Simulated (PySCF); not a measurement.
# Ionisation of cyclopentadiene

Parent: cyclopentadiene, `C1=CCC=C1` (C5H6). Coordinates in Å; atoms count from 1 in this order:
```
C    -1.0514    0.7478   -0.2069
C     0.2342    1.1586   -0.1594
C     1.1137   -0.0241    0.0938
C     0.1524   -1.1662    0.1839
C    -1.1024   -0.6992    0.0067
H    -1.9238    1.3816   -0.3769
H     0.5983    2.1794   -0.2822
H     1.7064    0.0920    1.0210
H     1.8550   -0.1696   -0.7146
H     0.4441   -2.2015    0.3649
H    -2.0181   -1.2933    0.0181
```

Computed at ωB97X-D3(BJ)/ma-def2-TZVP // PBE0-D3(BJ)/def2-SVP with PySCF (density fitting, grid level 2). The prefix ma- adds one diffuse s and one diffuse p function on all atoms but H. Thermal corrections: PBE0-D3(BJ)/def2-SVP frequencies, unscaled, ideal gas at 298.15 K and 1 bar, quasi-RRHO entropy.

Frontier levels of the parent: HOMO -8.64 eV, LUMO 1.32 eV.

Oxidation to the radical cation:
| Property | Result |
| --- | --- |
| Vertical ionisation energy (electronic) | 8.49 eV |
| Adiabatic ionisation energy (with zero-point energy) | 8.32 eV |
| Adiabatic, electronic part | 8.33 eV |
| Vertical gap at the product's structure | 8.09 eV |
| Inner reorganisation energy (four-point) | 399 meV |
| Relaxation of product / of parent | 153 / 245 meV |
| ⟨S²⟩ of the product | 0.773 |
| Largest spin populations | C4 0.47, C2 0.47 |
| Largest changes of atomic charge | C2 0.21, C4 0.21, C5 0.10, C1 0.10 |
| Distances that move most (Å) | C1–C5 1.464 → 1.406; C4–C5 1.351 → 1.401; C1–C2 1.351 → 1.401; C3–C4 1.496 → 1.484 |
| Potential in acetonitrile | 5.95 V absolute, 1.40 V against Fc+/Fc computed at 4.54 V (solvation -10 → -237 kJ/mol) |

Solvents are IEF-PCM continua (electrostatics only, gas-phase structures); absolute potentials refer to an electron at rest in vacuum. Fc+/Fc in acetonitrile, 4.54 V, is ωB97X-D3(BJ)/ma-def2-TZVP on PBE0-D3(BJ)/def2-SVP structures with GFN2-xTB thermal terms. Benchmark calculations put it near 5.0 V in acetonitrile and DMSO, so it is about 0.5 V low, and the value against it can read up to that much too high.

Measured values (NIST Chemistry WebBook, evaluated or the median of agreeing entries): adiabatic ionisation energy 8.57 eV (computed 8.32, difference -0.25).

Run with `OMP_NUM_THREADS=1 python redox_run.py task.json out` on 1 thread of Arm Neoverse V1, a shared host. Structures, frequencies and single points: 8.7 min of wall time.

Differences come from unrounded values, so a last digit can differ from that of the printed terms.
